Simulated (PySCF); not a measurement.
**One shape, several levels: C3H8O2 (dimethoxymethane)**

Wanted: a comparison of 4 runs (HF/STO-3G, HF/3-21G, B3LYP/6-31G*, SCS-MP2/cc-pVDZ) of C3H8O2 (dimethoxymethane). 

The results are computed with PySCF 2.14.0.

1 further run of the same task is left out (set aside as unsound or not needed).

## (1) The molecule

The species is C3H8O2 (13 atoms), meant as a singlet with charge 0. SMILES: `COCOC`. Geometry: relaxed at PBE0-D4/def2-TZVP. This is one conformer, not always the lowest.

Bond lengths: C1–O2 1.409 Å, O2–C3 1.392 Å, C3–O4 1.392 Å, O4–C5 1.409 Å, C1–H6 1.090 Å, C1–H7 1.098 Å, C1–H8 1.095 Å, C3–H9 1.098 Å, C3–H10 1.098 Å, C5–H11 1.090 Å, C5–H12 1.098 Å, C5–H13 1.095 Å. Some angles: C1–O2–C3 113.2°, O2–C3–O4 113.9°, C3–O4–C5 113.2°, O2–C1–H6 107.2°, O2–C1–H7 110.9°, O2–C1–H8 111.8°, O2–C3–H9 110.9°, O2–C3–H10 105.4°, O4–C3–H9 105.4°, O4–C3–H10 110.9°.

## (2) The energy at HF/STO-3G (run 1)

job.py reads:

```python
from pyscf import gto

system = gto.Mole()
system.atom = '''
C     -1.935835    -1.491561     2.550752
O      0.495486    -0.482447     2.153721
C      1.533324    -1.161804    -0.165162
O      0.291207    -0.117730    -2.234790
C      0.560115     2.525997    -2.395417
H     -2.531477    -0.917273     4.436321
H     -1.903899    -3.564401     2.453242
H     -3.294737    -0.786882     1.159725
H      1.439593    -3.215180    -0.443141
H      3.507710    -0.530257    -0.093163
H     -0.404779     3.131843    -4.110532
H      2.561146     3.062112    -2.519383
H     -0.278924     3.482009    -0.764394
'''
system.basis = 'sto-3g'
system.verbose = 4
system.unit = 'bohr'
system.max_memory = 1860
system.build()

mf = system.RHF()
mf.conv_tol = 1e-10
mf.kernel()
if not mf.converged:
    mf = mf.newton().run(mf.mo_coeff, mf.mo_occ)

e_final = mf.e_tot
print(f'total energy: {e_final:.8f} hartree')
```

Launch:

```sh
$ OMP_NUM_THREADS=1 python job.py
```

Log:

```text
PySCF version 2.14.0

[INPUT] num. atoms = 13
[INPUT] num. electrons = 42
[INPUT] charge = 0
[INPUT] spin (= nelec alpha-beta = 2S) = 0
[INPUT] symmetry False subgroup None
[INPUT] Mole.unit = bohr
[INPUT] Symbol           X                Y                Z      unit          X                Y                Z       unit  Magmom
[INPUT]  1 C     -1.024399766101  -0.789300089897   1.349799829109 AA   -1.935835000000  -1.491561000000   2.550752000000 Bohr   0.0
[INPUT]  2 O      0.262199899530  -0.255299957877   1.139700071880 AA    0.495486000000  -0.482447000000   2.153721000000 Bohr   0.0
[INPUT]  3 C      0.811400117757  -0.614800200356  -0.087399966510 AA    1.533324000000  -1.161804000000  -0.165162000000 Bohr   0.0
[INPUT]  4 O      0.154100108060  -0.062300033042  -1.182599939192 AA    0.291207000000  -0.117730000000  -2.234790000000 Bohr   0.0
[INPUT]  5 C      0.296400093494   1.336700047252  -1.267600087050 AA    0.560115000000   2.525997000000  -2.395417000000 Bohr   0.0
[INPUT]  6 H     -1.339599938368  -0.485399967792   2.347599973526 AA   -2.531477000000  -0.917273000000   4.436321000000 Bohr   0.0
[INPUT]  7 H     -1.007499962693  -1.886199779780   1.298199759272 AA   -1.903899000000  -3.564401000000   2.453242000000 Bohr   0.0
[INPUT]  8 H     -1.743499736375  -0.416400022083   0.613700040934 AA   -3.294737000000  -0.786882000000   1.159725000000 Bohr   0.0
[INPUT]  9 H      0.761799808600  -1.701399985006  -0.234500118424 AA    1.439593000000  -3.215180000000  -0.443141000000 Bohr   0.0
[INPUT] 10 H      1.856200194516  -0.280599920331  -0.049299736501 AA    3.507710000000  -0.530257000000  -0.093163000000 Bohr   0.0
[INPUT] 11 H     -0.214199822259   1.657299943779  -2.175199859157 AA   -0.404779000000   3.131843000000  -4.110532000000 Bohr   0.0
[INPUT] 12 H      1.355300097039   1.620399887685  -1.333200069179 AA    2.561146000000   3.062112000000  -2.519383000000 Bohr   0.0
[INPUT] 13 H     -0.147600224379   1.842599811018  -0.404499884964 AA   -0.278924000000   3.482009000000  -0.764394000000 Bohr   0.0

nuclear repulsion = 199.378641466
number of shells = 23
number of NR pGTOs = 99
number of NR cGTOs = 33
basis = sto-3g
ecp = {}

******** <class 'pyscf.scf.hf.RHF'> ********
method = RHF
initial guess = minao
damping factor = 0
level_shift factor = 0
DIIS = <class 'pyscf.scf.diis.CDIIS'>
diis_start_cycle = 1
diis_space = 8
diis_damp = 0
SCF conv_tol = 1e-10
SCF conv_tol_grad = None
SCF max_cycles = 50
direct_scf = True
direct_scf_tol = 1e-13
Set gradient conv threshold to 1e-05
Initial guess from minao.
init E= -265.380442739252
  HOMO = -0.310212682799014  LUMO = 0.380920493401639  gap/eV = 18.80669
cycle= 1 E= -264.436864391667  delta_E= 0.944  |g|= 0.562  |ddm|= 4.23
  HOMO = -0.250106021370054  LUMO = 0.55724470681904  gap/eV = 21.96913
cycle= 2 E= -264.543010967694  delta_E= -0.106  |g|= 0.153  |ddm|= 0.863
  HOMO = -0.333524648609807  LUMO = 0.563807949604247  gap/eV = 24.41766
cycle= 3 E= -264.550040460728  delta_E= -0.00703  |g|= 0.0296  |ddm|= 0.197
  HOMO = -0.342953222358408  LUMO = 0.558056695183927  gap/eV = 24.51773
cycle= 4 E= -264.550558191187  delta_E= -0.000518  |g|= 0.00328  |ddm|= 0.0722
  HOMO = -0.341585582024371  LUMO = 0.559451421560526  gap/eV = 24.51847
cycle= 5 E= -264.550565110375  delta_E= -6.92e-06  |g|= 0.000791  |ddm|= 0.0081
  HOMO = -0.341981249409457  LUMO = 0.55923505519158  gap/eV = 24.52334
cycle= 6 E= -264.55056554393  delta_E= -4.34e-07  |g|= 0.000125  |ddm|= 0.0024
  HOMO = -0.342011391104749  LUMO = 0.559227397067595  gap/eV = 24.52396
cycle= 7 E= -264.550565554062  delta_E= -1.01e-08  |g|= 4.24e-05  |ddm|= 0.000312
  HOMO = -0.342010378517525  LUMO = 0.559235664269864  gap/eV = 24.52415
cycle= 8 E= -264.550565555395  delta_E= -1.33e-09  |g|= 5.62e-06  |ddm|= 0.00014
  HOMO = -0.342011477919375  LUMO = 0.559234534308233  gap/eV = 24.52415
cycle= 9 E= -264.550565555416  delta_E= -2.16e-11  |g|= 8.17e-07  |ddm|= 1.66e-05
  HOMO = -0.342011498739034  LUMO = 0.55923472774852  gap/eV = 24.52416
Extra cycle  E= -264.550565555417  delta_E= -5.68e-13  |g|= 3.34e-07  |ddm|= 1.6e-06
converged SCF energy = -264.550565555417
total energy: -264.55056556 hartree
```

Wall time 1.3 s (1 thread of Intel Xeon at 2.70GHz, shared host); peak memory 0.12 GiB.

## (3) The energy at HF/3-21G (run 2)

calc.py reads:

```python
from pyscf import gto, scf

mol = gto.M(
    atom='''
C     -1.935835    -1.491561     2.550752
O      0.495486    -0.482447     2.153721
C      1.533324    -1.161804    -0.165162
O      0.291207    -0.117730    -2.234790
C      0.560115     2.525997    -2.395417
H     -2.531477    -0.917273     4.436321
H     -1.903899    -3.564401     2.453242
H     -3.294737    -0.786882     1.159725
H      1.439593    -3.215180    -0.443141
H      3.507710    -0.530257    -0.093163
H     -0.404779     3.131843    -4.110532
H      2.561146     3.062112    -2.519383
H     -0.278924     3.482009    -0.764394
''',
    unit='bohr',
    charge=0,
    max_memory=1860,
    verbose=3,
    spin=0,
    basis='3-21g',
)

mf = scf.RHF(mol)
mf.conv_tol = 1e-10
mf.kernel()
if not mf.converged:
    mf = mf.newton().run(mf.mo_coeff, mf.mo_occ)

etot = mf.e_tot
print('Final energy', etot)
```

Launch:

```sh
$ OMP_NUM_THREADS=1 python calc.py
```

Log:

```text
converged SCF energy = -266.471088534153
Final energy -266.47108853415284
```

Wall time 1.2 s (1 thread of Intel Xeon at 2.70GHz, shared host); peak memory 0.11 GiB.

Run 3 isn't shown in full; the table further down has it.

## (4) A single-point energy at SCS-MP2/cc-pVDZ (run 4)

mol.xyz reads:

```xyz
13

C     -1.024400    -0.789300     1.349800
O      0.262200    -0.255300     1.139700
C      0.811400    -0.614800    -0.087400
O      0.154100    -0.062300    -1.182600
C      0.296400     1.336700    -1.267600
H     -1.339600    -0.485400     2.347600
H     -1.007500    -1.886200     1.298200
H     -1.743500    -0.416400     0.613700
H      0.761800    -1.701400    -0.234500
H      1.856200    -0.280600    -0.049300
H     -0.214200     1.657300    -2.175200
H      1.355300     1.620400    -1.333200
H     -0.147600     1.842600    -0.404500
```

job.py reads:

```python
# COCOC
from pyscf import gto, scf, mp

mol = gto.M(
    atom='mol.xyz',
    max_memory=1860,
    spin=0,
    basis='cc-pvdz',
    verbose=4,
    charge=0,
)

mf = scf.RHF(mol)
mf.conv_tol = 1e-10
mf.kernel()
if not mf.converged:
    mf = mf.newton().run(mf.mo_coeff, mf.mo_occ)

pt = mp.MP2(mf, frozen=5).run()
e_final = mf.e_tot + 1.2 * pt.e_corr_os + pt.e_corr_ss / 3
print('E(%s) = %.9f' % ('SCS-MP2', e_final))
```

Launch:

```sh
$ OMP_NUM_THREADS=1 python job.py
```

Log:

```text
PySCF version 2.14.0

[... 67 lines left out ...]
converged SCF energy = -267.973741935895
[... 1 line left out ...]
******** <class 'pyscf.mp.mp2.RMP2'> ********
nocc = 16, nmo = 105
frozen orbitals 5
E(RMP2) = -268.77196686261  E_corr = -0.798224926715901
E(SCS-RMP2) = -268.763673075596  E_corr = -0.789931139701265
E_corr(same-spin) = -0.193775506566711
E_corr(oppo-spin) = -0.60444942014919
E(SCS-MP2) = -268.763673076
```

Wall time 4.2 s (1 thread of Intel Xeon at 2.70GHz, shared host); peak memory 0.34 GiB.

## (5) The series

```
run                               level  integration grid  frozen core orbitals  energy (Eh)  dipole moment (D) of the reference  HOMO energy (eV)  LUMO energy (eV)  wall time
  1                           HF/STO-3G                 –                     –  -264.550566                                0.09             -9.31             15.22      1.3 s
  2                            HF/3-21G                 –                     –  -266.471089                                0.27            -11.65              7.26      1.2 s
  3  B3LYP/6-31G* (spherical functions)                 5                     –  -269.547344                                0.28             -7.25              2.65       28 s
  4                     SCS-MP2/cc-pVDZ                 –                     5  -268.763673                                0.21            -11.87              5.10      4.2 s
```

## (6) Outcome

```
                                          quantity          value
                               run 4: total energy  -268.76367 Eh
       run 4: dipole moment (Hartree–Fock density)         0.21 D
        run 4: HOMO energy (Hartree–Fock orbitals)      -11.87 eV
        run 4: LUMO energy (Hartree–Fock orbitals)        5.10 eV
      run 4: HOMO–LUMO gap (Hartree–Fock orbitals)       16.97 eV
run 4: correlation energy (5 core orbitals frozen)     -789.9 mEh
```

Over runs 1, 2, 3 the dipole moment (its size) runs from 0.09 D (HF/STO-3G) to 0.28 D (B3LYP/6-31G*). The two ends differ in method and basis. Over runs 1, 2, 3 the HOMO–LUMO gap runs from 9.90 eV (B3LYP/6-31G*) to 24.52 eV (HF/STO-3G). In run 1 the basis is minimal, so the values are rough. All runs together took 35 s, the longest 28 s.
